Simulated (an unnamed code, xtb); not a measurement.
Breaking the O1–H2 bond in H2O (SMILES O) (multiplicity 1 held, fragments rigid). Energies count from the point at 0.963 Å.
Geometry at that point (charge 0, multiplicity 1):
| atom | x (Å) | y (Å) | z (Å) |
|---|---|---|---|
| O | -0.0006 | 0.1169 | 0.0000 |
| H | -0.7628 | -0.4711 | 0.0000 |
| H | 0.7672 | -0.4639 | 0.0000 |

Restricted levels (R-, RO-) in cc, def2 and unpolarised 6-31G sets keep to the state of the molecule at rest. Unrestricted levels (U-) break spin symmetry where that is lower. Active spaces are followed from a long bond inwards. Levels need not reach the same state.

Frozen-core correlation.

Programs: unnamed code (Gaussian basis) for Hartree–Fock, density functionals and correlated methods; xtb for the GFN methods.  The GFN methods have no spin term and hold the electronic entropy of 300 K.

Energies in kcal/mol.

```
R (Å)  GFN2-xTB  U-CCSD/cc-pVDZ  R-CCSD(T)/cc-pVDZ  R-CCSDT(Q)/cc-pVDZ  FIC-MRCISD+Q on CASSCF(2,2)/cc-pVDZ
-----  --------  --------------  -----------------  ------------------  -----------------------------------
0.770      33.5            37.4               37.7                37.7                                 37.6
0.866       6.1             7.3                7.4                 7.5                                  7.4
0.963       0.0             0.0                0.0                 0.0                                  0.0
1.059       4.1             4.6                4.4                 4.4                                  4.5
1.155      12.9            15.0               14.7                14.6                                 14.8
1.300      29.6            34.8               34.1                33.9                                 34.2
1.444      47.4            55.1               53.4                53.1                                 53.5
1.685      75.2            83.7               79.5                79.1                                 79.5
1.925      97.8           101.8               96.2                95.8                                 96.0
2.214     117.7           110.4              105.8               106.4                                106.4
2.599     134.3           112.9              108.5               111.8                                111.7
3.081     144.4           113.5              106.7               113.7                                113.5
```

Doubts at one or more of the structures used: a spin-contaminated determinant (U-CCSD/cc-pVDZ); T1 above 0.05 (U-CCSD/cc-pVDZ); a restricted determinant that unrestricted orbitals would lower (R-CCSD(T)/cc-pVDZ, R-CCSDT(Q)/cc-pVDZ); other coupled-cluster roots lie near (R-CCSD(T)/cc-pVDZ, R-CCSDT(Q)/cc-pVDZ).

The unnamed code is a quantum-chemistry and plane-wave program.
